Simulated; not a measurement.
# AlH7OSi: a reaction over two bond lengths

How does the energy of the system AlH₅Si + H₂O change over two coordinates at once? A grid of runs gives the map.

The runs use an electronic-structure code; RKS B3LYP-D4/def2-SVP.

### Step 1. Reference run: AlH₇OSi, relaxed

File input.yaml:

```yaml
crystal:
  periodic: [false, false, false]
  atoms:
    - { symbol: Al, position_ang: [-1.361423, -0.471277, 0.031135] }
    - { symbol: Si, position_ang: [1.117926, 0.103928, -0.903732] }
    - { symbol: H, position_ang: [-1.632708, -2.036304, -0.045172] }
    - { symbol: H, position_ang: [-2.369382, 0.71781, -0.313353] }
    - { symbol: H, position_ang: [0.348785, 0.122013, 0.805369] }
    - { symbol: O, position_ang: [-0.332602, 0.003797, 1.888156] }
    - { symbol: H, position_ang: [2.242614, 0.678007, -0.068244] }
    - { symbol: H, position_ang: [0.859919, 1.111348, -1.996831] }
    - { symbol: H, position_ang: [1.646071, -1.167789, -1.515141] }
    - { symbol: H, position_ang: [-0.5192, 0.938567, 2.117713] }
basis:
  gaussian: { orbitals: def2-SVP }
hamiltonian:
  xc: { name: B3LYP }
  dispersion: d4
output:
  forces: true
relax:
  f_tol: 0.02
  max_steps: 120
  constraints:
    - { distance: [0, 5] }
    - { distance: [1, 4] }
    - { distance: [0, 1] }
    - { distance: [4, 5] }
  escape_saddle: false
```

Run with:

```
dft run input.yaml --threads 1 --pin off --max-ram 2560MiB --backend cpu --events-out ev --progress --plain --runs-dir out
```

The log of the run:

```text
Warning: RAYON_NUM_THREADS=1 ignored (pool sized by the plan → 1); use --threads N
The last accepted step is kept in <dir> (removed where the run ends without a failure and the disk answers)
Engine: dft, aarch64-unknown-linux-gnu
Functional definition: B3LYP
  parameter a0 = 0.2
  parameter ax = 0.72
  parameter ac = 0.81
  exchange = (1 - a0 - ax)*slater_x + ax*b88_x + a0*exact_x
  correlation = (1 - ac)*vwn_rpa_c + ac*lyp_c
872 factors; integrals over basis functions are off by at most 5.4e-4 eV
mean field evaluation 1: about -16625.0065 eV, gradient 4.8e1 eV
mean field evaluation 2: about -16604.9412 eV, gradient 1.1e2 eV
mean field evaluation 4: about -16629.4132 eV, gradient 2.8e0 eV
mean field evaluation 8: about -16629.4393 eV, gradient 1.7e-2 eV
mean field -16629.43928865 eV, -611.1206220192 hartree, gradient 3.4e-5 eV, S^2 0.000000; 0 other end points of the search recorded, 0 dependent functions left out
the calculation of the forces begins
reference -16629.43956294 eV, -611.1206320992 hartree; 21, 21 occupied and 64, 64 virtual orbitals, 872 factors
relax step   1: F+E_penalty+E_count = -16629.70529010 eV  Δ(F+E_penalty+E_count) = +0.000e0 eV  max|allowed force component| = 4.598e-1 eV/Å  Δτ_max = 0.0000 Å  (23 SCF iters, accepted)
  distance Al 0 - O 5 held at 2.175476 Å   reaction = +1.4501e0 eV/Å
  distance Si 1 - H 4 held at 1.874282 Å   reaction = -4.7733e-1 eV/Å
  distance Al 0 - Si 1 held at 2.711459 Å   reaction = +1.7106e-1 eV/Å
  distance H 4 - O 5 held at 1.284792 Å   reaction = +1.5464e0 eV/Å
these checks for a lower state are left out or cut short: starts, cluster_reference, orbital_swaps, neighbouring_geometries, increment
872 factors; integrals over basis functions are off by at most 5.0e-4 eV
mean field evaluation 16: about -16629.4516 eV, gradient 6.4e-3 eV
mean field -16629.45133004 eV, -611.1210645321 hartree, gradient 1.8e-5 eV, S^2 0.000000; 0 other end points of the search recorded, 0 dependent functions left out
the calculation of the forces begins
reference -16629.45160389 eV, -611.1210745959 hartree; 21, 21 occupied and 64, 64 virtual orbitals, 872 factors
relax step   2: F+E_penalty+E_count = -16629.71754565 eV  Δ(F+E_penalty+E_count) = -1.226e-2 eV  max|allowed force component| = 1.606e-1 eV/Å  Δτ_max = 0.0240 Å  (23 SCF iters, accepted)
  distance Al 0 - O 5 held at 2.175476 Å   reaction = +1.5246e0 eV/Å
  distance Si 1 - H 4 held at 1.874282 Å   reaction = -4.0463e-1 eV/Å
  distance Al 0 - Si 1 held at 2.711459 Å   reaction = +2.5428e-1 eV/Å
  distance H 4 - O 5 held at 1.284792 Å   reaction = +1.5064e0 eV/Å
these checks for a lower state are left out or cut short: starts, cluster_reference, orbital_swaps, neighbouring_geometries, increment
872 factors; integrals over basis functions are off by at most 5.0e-4 eV
mean field -16629.45271224 eV, -611.1211153269 hartree, gradient 1.7e-5 eV, S^2 0.000000; 0 other end points of the search recorded, 0 dependent functions left out
the calculation of the forces begins
reference -16629.45298594 eV, -611.1211253854 hartree; 21, 21 occupied and 64, 64 virtual orbitals, 872 factors
relax step   3: F+E_penalty+E_count = -16629.71915420 eV  Δ(F+E_penalty+E_count) = -1.609e-3 eV  max|allowed force component| = 2.084e-2 eV/Å  Δτ_max = 0.0212 Å  (23 SCF iters, accepted)
[... from here on, the SCF cycles and remarks between the steps are left out ...]
relax step   4: F+E_penalty+E_count = -16629.71954937 eV  Δ(F+E_penalty+E_count) = -3.952e-4 eV  max|allowed force component| = 2.319e-2 eV/Å  Δτ_max = 0.0156 Å  (22 SCF iters, accepted)
relax step   5: F+E_penalty+E_count = -16629.71974113 eV  Δ(F+E_penalty+E_count) = -1.918e-4 eV  max|allowed force component| = 2.222e-2 eV/Å  Δτ_max = 0.0270 Å  (23 SCF iters, accepted)
relax step   6: F+E_penalty+E_count = -16629.72009586 eV  Δ(F+E_penalty+E_count) = -3.547e-4 eV  max|allowed force component| = 1.779e-2 eV/Å  Δτ_max = 0.0143 Å  (21 SCF iters, accepted)
relax step   7: F+E_penalty+E_count = -16629.72089670 eV  Δ(F+E_penalty+E_count) = -8.008e-4 eV  max|allowed force component| = 3.792e-2 eV/Å  Δτ_max = 0.0617 Å  (22 SCF iters, accepted)
relax step   8: F+E_penalty+E_count = -16629.72159833 eV  Δ(F+E_penalty+E_count) = -7.016e-4 eV  max|allowed force component| = 8.712e-2 eV/Å  Δτ_max = 0.0770 Å  (23 SCF iters, accepted)
relax step   9: F+E_penalty+E_count = -16629.72281024 eV  Δ(F+E_penalty+E_count) = -1.212e-3 eV  max|allowed force component| = 8.390e-2 eV/Å  Δτ_max = 0.0256 Å  (22 SCF iters, accepted)
relax step  10: F+E_penalty+E_count = -16629.72473169 eV  Δ(F+E_penalty+E_count) = -1.921e-3 eV  max|allowed force component| = 1.222e-1 eV/Å  Δτ_max = 0.1322 Å  (23 SCF iters, accepted)
relax step  11: F+E_penalty+E_count = -16629.72493244 eV  Δ(F+E_penalty+E_count) = -2.007e-4 eV  max|allowed force component| = 1.825e-1 eV/Å  Δτ_max = 0.0966 Å  (23 SCF iters, accepted)
relax step  12: F+E_penalty+E_count = -16629.73431292 eV  Δ(F+E_penalty+E_count) = -9.380e-3 eV  max|allowed force component| = 7.989e-2 eV/Å  Δτ_max = 0.1058 Å  (23 SCF iters, accepted)
relax step  13: F+E_penalty+E_count = -16629.73382218 eV  Δ(F+E_penalty+E_count) = +4.907e-4 eV  max|allowed force component| = 9.700e-2 eV/Å  Δτ_max = 0.0885 Å  (23 SCF iters, rejected (line search))
relax step  14: F+E_penalty+E_count = -16629.73641039 eV  Δ(F+E_penalty+E_count) = -2.097e-3 eV  max|allowed force component| = 1.366e-2 eV/Å  Δτ_max = 0.0420 Å  (22 SCF iters, accepted)
relax step  15: F+E_penalty+E_count = -16629.73920887 eV  Δ(F+E_penalty+E_count) = -2.798e-3 eV  max|allowed force component| = 5.058e-2 eV/Å  Δτ_max = 0.0976 Å  (23 SCF iters, accepted)
relax step  16: F+E_penalty+E_count = -16629.73903099 eV  Δ(F+E_penalty+E_count) = +1.779e-4 eV  max|allowed force component| = 1.820e-1 eV/Å  Δτ_max = 0.1463 Å  (23 SCF iters, rejected (line search))
relax step  17: F+E_penalty+E_count = -16629.73595749 eV  Δ(F+E_penalty+E_count) = +3.251e-3 eV  max|allowed force component| = 1.125e-1 eV/Å  Δτ_max = 0.0732 Å  (22 SCF iters, rejected (line search))
relax step  18: F+E_penalty+E_count = -16629.74053482 eV  Δ(F+E_penalty+E_count) = -1.326e-3 eV  max|allowed force component| = 1.069e-2 eV/Å  Δτ_max = 0.0363 Å  (23 SCF iters, accepted)
relax step  19: F+E_penalty+E_count = -16629.74173093 eV  Δ(F+E_penalty+E_count) = -1.196e-3 eV  max|allowed force component| = 3.501e-2 eV/Å  Δτ_max = 0.0731 Å  (22 SCF iters, accepted)
relax step  20: F+E_penalty+E_count = -16629.74239658 eV  Δ(F+E_penalty+E_count) = -6.656e-4 eV  max|allowed force component| = 1.033e-1 eV/Å  Δτ_max = 0.1095 Å  (23 SCF iters, accepted)
relax step  21: F+E_penalty+E_count = -16629.74334553 eV  Δ(F+E_penalty+E_count) = -9.489e-4 eV  max|allowed force component| = 3.358e-2 eV/Å  Δτ_max = 0.0164 Å  (23 SCF iters, accepted)
  distance Al 0 - O 5 held at 2.175476 Å   reaction = +1.6419e0 eV/Å
  distance Si 1 - H 4 held at 1.874282 Å   reaction = -3.7960e-1 eV/Å
  distance Al 0 - Si 1 held at 2.711459 Å   reaction = +3.3944e-1 eV/Å
  distance H 4 - O 5 held at 1.284792 Å   reaction = +1.1242e0 eV/Å
these checks for a lower state are left out or cut short: starts, cluster_reference, orbital_swaps, neighbouring_geometries, increment
872 factors; integrals over basis functions are off by at most 3.5e-4 eV
mean field -16629.47717851 eV, -611.1220144459 hartree, gradient 1.7e-5 eV, S^2 0.000000; 0 other end points of the search recorded, 0 dependent functions left out
the calculation of the forces begins
reference -16629.47745634 eV, -611.1220246558 hartree; 21, 21 occupied and 64, 64 virtual orbitals, 872 factors
relax step  22: F+E_penalty+E_count = -16629.74362329 eV  Δ(F+E_penalty+E_count) = -2.778e-4 eV  max|allowed force component| = 2.410e-3 eV/Å  Δτ_max = 0.0167 Å  (23 SCF iters, accepted)
  distance Al 0 - O 5 held at 2.175476 Å   reaction = +1.6350e0 eV/Å
  distance Si 1 - H 4 held at 1.874282 Å   reaction = -3.5899e-1 eV/Å
  distance Al 0 - Si 1 held at 2.711459 Å   reaction = +3.4824e-1 eV/Å
  distance H 4 - O 5 held at 1.284792 Å   reaction = +1.1340e0 eV/Å
872 factors; integrals over basis functions are off by at most 3.5e-4 eV
mean field evaluation 128: about -16629.4759 eV, gradient 5.1e-1 eV
mean field -16629.47717851 eV, -611.1220144459 hartree, gradient 1.7e-5 eV, S^2 0.000000; 1 other end points of the search recorded, 0 dependent functions left out
the calculation of the forces begins
reference -16629.47745634 eV, -611.1220246558 hartree; 21, 21 occupied and 64, 64 virtual orbitals, 872 factors
Total energy: -16629.74390112 eV, -611.1318163208 hartree
Atom 0 at    -1.395477    -0.269806    -0.006235 Å, force     1.125907     0.019876     1.316495 eV/Å
Atom 1 at     1.148758     0.119920    -0.858872 Å, force    -0.172993    -0.010531    -0.212948 eV/Å
Atom 2 at    -1.856016    -1.719820    -0.406763 Å, force     0.000098     0.000611    -0.000859 eV/Å
Atom 3 at    -2.185844     1.089536    -0.138967 Å, force     0.001669     0.000280     0.000687 eV/Å
Atom 4 at     0.343512    -0.088890     0.820684 Å, force    -0.750407    -0.235376     1.265826 eV/Å
Atom 5 at    -0.331730    -0.310658     1.890991 Å, force    -0.203150     0.226654    -2.370729 eV/Å
Atom 6 at     1.909240     1.358016    -0.503711 Å, force    -0.002410     0.000435    -0.000790 eV/Å
Atom 7 at     0.653917     0.311881    -2.264335 Å, force     0.000782    -0.001165     0.000291 eV/Å
Atom 8 at     2.087285    -1.040989    -0.870965 Å, force    -0.000305     0.000789     0.002180 eV/Å
Atom 9 at    -0.373645     0.550911     2.338074 Å, force     0.000809    -0.001572    -0.000153 eV/Å
Dipole moment:    -0.076634     0.252397     0.146719 e Å
```

It took 60 s on 1 thread of Arm Neoverse V2, shared host; peak memory 0.16 GiB.

Step by step: (the energy doesn't fall at every step)

```tsv
step	energy from step 1 (eV)	largest force component (eV/Å)
1	0.0000	0.4598
2	-0.0123	0.1606
3	-0.0139	0.0208
4	-0.0143	0.0232
5	-0.0145	0.0222
6	-0.0148	0.0178
7	-0.0156	0.0379
8	-0.0163	0.0871
9	-0.0175	0.0839
10	-0.0194	0.1222
11	-0.0196	0.1825
12	-0.0290	0.0799
13	-0.0285	0.0970
14	-0.0311	0.0137
15	-0.0339	0.0506
16	-0.0337	0.1820
17	-0.0307	0.1125
18	-0.0352	0.0107
19	-0.0364	0.0350
20	-0.0371	0.1033
21	-0.0381	0.0336
22	-0.0383	0.0024
```

Distances of close pairs at the start and the end, largest changes first:

```tsv
bond	before (Å)	after (Å)	change (Å)
Al1–H5	1.969	1.934	-0.035
Al1–H4	1.596	1.578	-0.018
Si2–H7	1.514	1.496	-0.018
Al1–H3	1.590	1.573	-0.017
Si2–H9	1.507	1.493	-0.014
O6–H10	0.980	0.972	-0.009
Si2–H8	1.509	1.502	-0.006
Al1–Si2	2.711	2.711	+0.000
```

### Step 2. Plan of the scan

First coordinate, distance Al1–O6 (bond that forms): 10 values from 1.683 to 3.483 Å. Second coordinate, distance H5–O6 (bond that breaks): 10 values from 0.873 to 2.373 Å.

Relaxed at each point: all other coordinates. Energies count from a guessed transition structure relaxed with its forming and breaking bonds held. Points are written as (first, second).

Below, 3 of the grid's runs; all are launched alike.

### Step 3. Grid point (2.139 Å, 0.873 Å)

File input.yaml:

```yaml
crystal:
  periodic: [false, false, false]
  atoms:
    - { symbol: Al, position_ang: [-1.224091, -0.029185, -0.152776] }
    - { symbol: Si, position_ang: [0.974184, 0.295803, -1.239849] }
    - { symbol: H, position_ang: [-2.099411, -1.296675, -0.54226] }
    - { symbol: H, position_ang: [-1.959227, 1.274597, 0.405181] }
    - { symbol: H, position_ang: [0.584934, -0.573654, 1.64357] }
    - { symbol: O, position_ang: [-0.286435, -0.613765, 1.678724] }
    - { symbol: H, position_ang: [1.281294, 1.687547, -1.702966] }
    - { symbol: H, position_ang: [1.317068, -0.625263, -2.36983] }
    - { symbol: H, position_ang: [2.015879, 0.008651, -0.175222] }
    - { symbol: H, position_ang: [-0.604193, -0.127957, 2.455327] }
basis:
  gaussian: { orbitals: def2-SVP }
hamiltonian:
  xc: { name: B3LYP }
  dispersion: d4
output:
  forces: true
relax:
  f_tol: 0.02
  max_steps: 50
  escape_saddle: false
  constraints: [{ distance: [0, 5] }, { distance: [4, 5] }]
scf:
  lower_state_search: "off"
```

Run with:

```
dft run input.yaml --threads 1 --pin off --max-ram 2560MiB --backend cpu --events-out ev --progress --plain --runs-dir out
```

The log of the run:

```text
Warning: RAYON_NUM_THREADS=1 ignored (pool sized by the plan → 1); use --threads N
[... 8 set-up lines as earlier in the session ...]
these checks for a lower state are left out or cut short: stability, starts, cluster_reference, orbital_swaps, neighbouring_geometries, increment
870 factors; integrals over basis functions are off by at most 5.0e-4 eV
mean field evaluation 1: about -16626.7868 eV, gradient 4.4e1 eV
mean field evaluation 2: about -16624.1690 eV, gradient 6.1e1 eV
mean field evaluation 4: about -16630.4194 eV, gradient 7.6e-1 eV
mean field evaluation 8: about -16630.4227 eV, gradient 4.1e-3 eV
mean field -16630.42273751 eV, -611.1567630983 hartree, gradient 2.8e-6 eV, S^2 0.000000; 0 other end points of the search recorded, 0 dependent functions left out
the calculation of the forces begins
reference -16630.42301038 eV, -611.1567731259 hartree; 21, 21 occupied and 64, 64 virtual orbitals, 870 factors
relax step   1: F+E_penalty+E_count = -16630.68713118 eV  Δ(F+E_penalty+E_count) = +0.000e0 eV  max|allowed force component| = 1.237e-1 eV/Å  Δτ_max = 0.0000 Å  (12 SCF iters, accepted)
  distance Al 0 - O 5 held at 2.139001 Å   reaction = +3.8764e-1 eV/Å
  distance H 4 - O 5 held at 0.873000 Å   reaction = -7.0774e0 eV/Å
these checks for a lower state are left out or cut short: stability, starts, cluster_reference, orbital_swaps, neighbouring_geometries, increment
870 factors; integrals over basis functions are off by at most 5.0e-4 eV
mean field evaluation 16: about -16630.4263 eV, gradient 6.6e-3 eV
mean field -16630.42789143 eV, -611.1569525011 hartree, gradient 9.5e-7 eV, S^2 0.000000; 0 other end points of the search recorded, 0 dependent functions left out
the calculation of the forces begins
reference -16630.42816415 eV, -611.1569625235 hartree; 21, 21 occupied and 64, 64 virtual orbitals, 870 factors
relax step   2: F+E_penalty+E_count = -16630.69076618 eV  Δ(F+E_penalty+E_count) = -3.635e-3 eV  max|allowed force component| = 7.719e-2 eV/Å  Δτ_max = 0.0451 Å  (16 SCF iters, accepted)
  distance Al 0 - O 5 held at 2.139001 Å   reaction = +4.3161e-1 eV/Å
  distance H 4 - O 5 held at 0.873000 Å   reaction = -6.9705e0 eV/Å
these checks for a lower state are left out or cut short: stability, starts, cluster_reference, orbital_swaps, neighbouring_geometries, increment
870 factors; integrals over basis functions are off by at most 5.1e-4 eV
mean field -16630.42913828 eV, -611.1569983221 hartree, gradient 1.1e-6 eV, S^2 0.000000; 0 other end points of the search recorded, 0 dependent functions left out
the calculation of the forces begins
reference -16630.42941104 eV, -611.1570083458 hartree; 21, 21 occupied and 64, 64 virtual orbitals, 870 factors
relax step   3: F+E_penalty+E_count = -16630.69208266 eV  Δ(F+E_penalty+E_count) = -1.316e-3 eV  max|allowed force component| = 4.799e-2 eV/Å  Δτ_max = 0.0135 Å  (17 SCF iters, accepted)
  distance Al 0 - O 5 held at 2.139001 Å   reaction = +4.2551e-1 eV/Å
  distance H 4 - O 5 held at 0.873000 Å   reaction = -6.9700e0 eV/Å
these checks for a lower state are left out or cut short: stability, starts, cluster_reference, orbital_swaps, neighbouring_geometries, increment
870 factors; integrals over basis functions are off by at most 5.1e-4 eV
mean field evaluation 32: about -16630.4306 eV, gradient 3.7e-6 eV
mean field -16630.43059018 eV, -611.1570516782 hartree, gradient 7.5e-7 eV, S^2 0.000000; 0 other end points of the search recorded, 0 dependent functions left out
the calculation of the forces begins
reference -16630.43086339 eV, -611.1570617186 hartree; 21, 21 occupied and 64, 64 virtual orbitals, 870 factors
relax step   4: F+E_penalty+E_count = -16630.69287145 eV  Δ(F+E_penalty+E_count) = -7.888e-4 eV  max|allowed force component| = 2.122e-2 eV/Å  Δτ_max = 0.0307 Å  (17 SCF iters, accepted)
  distance Al 0 - O 5 held at 2.139001 Å   reaction = +4.0329e-1 eV/Å
  distance H 4 - O 5 held at 0.873000 Å   reaction = -6.9618e0 eV/Å
these checks for a lower state are left out or cut short: stability, starts, cluster_reference, orbital_swaps, neighbouring_geometries, increment
870 factors; integrals over basis functions are off by at most 5.1e-4 eV
mean field -16630.43119141 eV, -611.1570737731 hartree, gradient 2.9e-6 eV, S^2 0.000000; 0 other end points of the search recorded, 0 dependent functions left out
the calculation of the forces begins
reference -16630.43146487 eV, -611.1570838228 hartree; 21, 21 occupied and 64, 64 virtual orbitals, 870 factors
relax step   5: F+E_penalty+E_count = -16630.69302557 eV  Δ(F+E_penalty+E_count) = -1.541e-4 eV  max|allowed force component| = 9.424e-3 eV/Å  Δτ_max = 0.0184 Å  (16 SCF iters, accepted)
  distance Al 0 - O 5 held at 2.139001 Å   reaction = +3.9530e-1 eV/Å
  distance H 4 - O 5 held at 0.873000 Å   reaction = -6.9528e0 eV/Å
Total energy: -16630.69329904 eV, -611.1667060509 hartree
Atom 0 at    -1.195993    -0.020343    -0.158772 Å, force     0.164305    -0.107553     0.345755 eV/Å
Atom 1 at     0.996239     0.302553    -1.259014 Å, force    -0.000980    -0.001072    -0.000093 eV/Å
Atom 2 at    -2.068299    -1.295590    -0.531575 Å, force    -0.000738    -0.000019     0.000149 eV/Å
Atom 3 at    -1.934563     1.277638     0.408821 Å, force     0.000478    -0.002390     0.002098 eV/Å
Atom 4 at     0.544450    -0.612952     1.725402 Å, force     6.953824    -0.022760     0.156277 eV/Å
Atom 5 at    -0.328311    -0.610532     1.705130 Å, force    -7.108524     0.128480    -0.504491 eV/Å
Atom 6 at     1.264941     1.695101    -1.744017 Å, force     0.001319    -0.002505    -0.002966 eV/Å
Atom 7 at     1.297443    -0.622609    -2.398153 Å, force     0.002587     0.003591    -0.001109 eV/Å
Atom 8 at     2.079061     0.032514    -0.236440 Å, force    -0.002848     0.000394    -0.001110 eV/Å
Atom 9 at    -0.654966    -0.145680     2.488518 Å, force    -0.009424     0.003834     0.005492 eV/Å
Dipole moment:     0.195535    -0.048262     0.885219 e Å
Checks for a lower state left out: stability, starts, cluster_reference, orbital_swaps, neighbouring_geometries, increment
```

Run time: 11 s. Hardware: 1 thread of Arm Neoverse V2, shared host; peak memory 0.14 GiB.

Relaxation path:

```tsv
step	energy from step 1 (eV)	largest force component (eV/Å)
1	0.0000	0.1237
2	-0.0036	0.0772
3	-0.0050	0.0480
4	-0.0057	0.0212
5	-0.0059	0.0094
```

Close pairs (by a distance rule), those that changed most:

```tsv
bond	before (Å)	after (Å)	change (Å)
Si2–H9	1.517	1.514	-0.003
O6–H10	0.970	0.968	-0.002
Al1–H3	1.589	1.589	+0.001
Si2–H8	1.498	1.498	+0.000
Si2–H7	1.499	1.499	+0.000
Al1–H4	1.597	1.598	+0.000
Al1–Si2	2.474	2.474	+0.000
H5–O6	0.873	0.873	-0.000
```

On the map this point reads −0.95 eV.

(Continued in part 2 of 2.)
